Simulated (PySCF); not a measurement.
Consider `C=CC(F)F` (C3H4F2). Numbering: `[CH2:1]=[CH:2][CH:3]([F:4])[F:5]`

Computed at M06-2X/def2-TZVP // PBE0-D3(BJ)/def2-SVP with PySCF (density fitting, grid level 3). Thermal corrections: PBE0-D3(BJ)/def2-SVP frequencies, unscaled, ideal gas at 298.15 K and 1 bar, quasi-RRHO entropy.

Question: Rank these bonds by dissociation enthalpy, weakest first.
A. C3–H
B. C1–H
C. C2–C3
D. C3–F4

Answer: A (367 kJ/mol), C (432 kJ/mol), D (445 kJ/mol), B (461 kJ/mol).

Not ranked, since the method can't order them against a listed neighbour: C2–H (462 kJ/mol).

Question: For C1–H, what are ΔE (electronic) and ΔG(298 K) of the homolysis?

Answer: ΔE = 491 and ΔG = 425 kJ/mol, beside ΔH = 461 kJ/mol. The radicals are `[CH]=CC(F)F` and H•.

Caveats: the order of C1–H and C2–H is undecided: the gaps lie inside the method's error (some 10 kJ/mol, one structure a species); radicals beside a multiple bond are drawn in one resonance form, and their spin spreads.

Time and hardware: a run of the PySCF calculation behind this (9 atoms in its input) took 13 min of wall time on one thread of Arm Neoverse V1, with a peak memory of 0.58 GiB. The host was shared with other jobs.
